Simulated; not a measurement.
Input (PBE0/def2-TZVP):

Input:
```yaml
crystal:
  periodic: [false, false, false]
  atoms:
    - {symbol: Si, position_ang: [-0.00000000, -0.00000000, -0.55023073]}
    - {symbol: O, position_ang: [0.00000000, 0.00000000, 0.96290378]}
basis:
  gaussian:
    orbitals: def2-TZVP
hamiltonian:
  xc: {name: PBE0}
relax: {f_tol: 0.003, max_steps: 100}
```

End of the output:

```
the calculation of the forces begins
reference -9920.13338155 eV, -364.5581776639 hartree; 11, 11 occupied and 57, 57 virtual orbitals, 419 factors
relax step   1: F+E_penalty+E_count = -9920.13336206 eV  Δ(F+E_penalty+E_count) = +0.000e0 eV  max|allowed force component| = 2.621e-1 eV/Å  Δτ_max = 0.0000 Å  (26 SCF iters, accepted)
these checks for a lower state are left out or cut short: starts, cluster_reference, orbital_swaps, neighbouring_geometries, increment
integrals: 0.01 GiB planned
419 factors; their error is unknown
mean field: 0.13 GiB planned
mean field -9920.13380993 eV, -364.5581934067 hartree, gradient 1.1e-5 eV, S^2 0.000000; 0 other end points of the search recorded, 0 dependent functions left out
the calculation of the forces begins
reference -9920.13382941 eV, -364.5581941227 hartree; 11, 11 occupied and 57, 57 virtual orbitals, 419 factors
relax step   2: F+E_penalty+E_count = -9920.13380993 eV  Δ(F+E_penalty+E_count) = -4.479e-4 eV  max|allowed force component| = 1.231e-1 eV/Å  Δτ_max = 0.0012 Å  (28 SCF iters, accepted)
these checks for a lower state are left out or cut short: starts, cluster_reference, orbital_swaps, neighbouring_geometries, increment
integrals: 0.01 GiB planned
419 factors; their error is unknown
mean field: 0.13 GiB planned
mean field evaluation 32: about -9920.1339 eV, gradient 1.1e-5 eV
mean field -9920.13393522 eV, -364.5581980111 hartree, gradient 1.1e-5 eV, S^2 0.000000; 0 other end points of the search recorded, 0 dependent functions left out
the calculation of the forces begins
reference -9920.13395471 eV, -364.5581987271 hartree; 11, 11 occupied and 57, 57 virtual orbitals, 419 factors
relax step   3: F+E_penalty+E_count = -9920.13393522 eV  Δ(F+E_penalty+E_count) = -1.253e-4 eV  max|allowed force component| = 1.076e-3 eV/Å  Δτ_max = 0.0010 Å  (28 SCF iters, accepted)
integrals: 0.01 GiB planned
419 factors; their error is unknown
mean field: 0.13 GiB planned
mean field -9920.13393522 eV, -364.5581980111 hartree, gradient 1.0e-5 eV, S^2 0.000000; 1 other end points of the search recorded, 0 dependent functions left out
the calculation of the forces begins
reference -9920.13395471 eV, -364.5581987271 hartree; 11, 11 occupied and 57, 57 virtual orbitals, 419 factors
Total energy: -9920.13395471 eV, -364.5581987271 hartree
Atom 0 at    -0.000000    -0.000000    -0.548044 Å, force     0.000000    -0.000000    -0.001076 eV/Å
Atom 1 at     0.000000     0.000000     0.960717 Å, force    -0.000000     0.000000     0.001076 eV/Å
Dipole moment:     0.000000     0.000000    -0.635323 e Å
```
